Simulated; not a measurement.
## hcp Co: surface energy of the (10-11) face by level of theory

No measured value is used here.

| level (code) | value (J/m²) |
|---|---|
| LDA | [?] |
| PBE | 2.44 |
| PBEsol | 2.87 |
| r²SCAN | 2.49 |

Task: Complete the blanks.

Result: 
- LDA, value (J/m²): 3.12

Computed faces are unreconstructed. Each level is taken at its own relaxed cell. The program's density-functional and Hartree–Fock values are scalar-relativistic unless marked +SOC, with PAW data made under PBE.
